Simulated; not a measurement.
Input file:

```yaml
crystal:
  periodic: [false, false, false]
  atoms:
    - {symbol: Ge, position_ang: [0.000000, -0.030865, 0.000000]}
    - {symbol: H, position_ang: [0.000000, 1.112196, -1.049260]}
    - {symbol: H, position_ang: [0.000000, 1.112196, 1.049260]}
basis:
  gaussian: {orbitals: 6-31G}
total_charge: 1
magnetization: {spin_polarized: false, initial_magnetization: 1}
correlation: {active_space: {window: {electrons: 3, orbitals: 3}, places: [1, 2]}}
```

```sh
$ dft run in.yaml --threads 1 --pin off --events-out ev --progress --plain --max-ram 2393MiB
```

Problem. One thing in this input was set wrong on purpose, beside settings that are merely unusual. What is the gravest fault, and what does the program do?

Solution. Two definitions of the active space. How the run ends: refused.
```
Error: invalid value for `correlation.active_space`: name one of window, places and ras
```

The calculation behind this (3 atoms in its input) lasted 0.03 s of wall time on one thread of Intel Xeon 6975P-C. The host was shared, so the time is rough. The program was a development build.
